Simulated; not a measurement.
Input file for the program: R-SVWN5/def2-TZVPPD on H2O (SMILES O) with ghost functions. Files ending in .json are basis or fitting sets from the Basis Set Exchange.

Input:
```yaml
crystal:
  periodic: [false, false, false]
  atoms:
    - {symbol: O, position_ang: [0.27470414, -0.11455422, 0.53960396]}
    - {symbol: H, position_ang: [-0.46269598, -0.44100008, 1.07826482]}
    - {symbol: H, position_ang: [-0.04261553, -0.11150345, -0.36776118]}
basis:
  gaussian:
    orbitals: def2-TZVPPD.json
    ghost_atoms:
      - {symbol: C, position_ang: [-0.34637842, -0.33623431, 3.58626811]}
      - {symbol: O, position_ang: [-1.22531364, -0.76033188, 2.88087348]}
      - {symbol: H, position_ang: [0.57381896, 0.10124780, 3.16369545]}
      - {symbol: H, position_ang: [-0.42888866, -0.36939542, 4.68735173]}
hamiltonian:
  xc: {name: SVWN5}
scf: {lower_state_search: off}
```

Output:

```
WARN dft: RAYON_NUM_THREADS=2 ignored (pool sized by the plan → 2); use --threads N
Functional definition: SVWN5
these checks for a lower state are left out or cut short: stability, starts, cluster_reference, orbital_swaps, neighbouring_geometries, increment
integrals: 0.06 GiB planned
744 factors; their error is unknown
mean field: 0.59 GiB planned
mean field evaluation 1: about -2059.8080 eV, gradient 6.0e1 eV
mean field evaluation 2: about -2029.9339 eV, gradient 1.3e2 eV
mean field evaluation 4: about -2065.5616 eV, gradient 1.1e0 eV
mean field evaluation 8: about -2065.5614 eV, gradient 2.2e-1 eV
mean field -2065.56148818 eV, -75.9079846028 hartree, gradient 5.3e-6 eV, S^2 0.000000; 0 other end points of the search recorded, 0 dependent functions left out
reference -2065.56152598 eV, -75.9079859920 hartree; 5, 5 occupied and 180, 180 virtual orbitals, 744 factors
Total energy: -2065.56152598 eV, -75.9079859920 hartree
Checks for a lower state left out: stability, starts, cluster_reference, orbital_swaps, neighbouring_geometries, increment
```

The calculation finished and met its thresholds.

Cost: roughly 1.4 core-seconds.
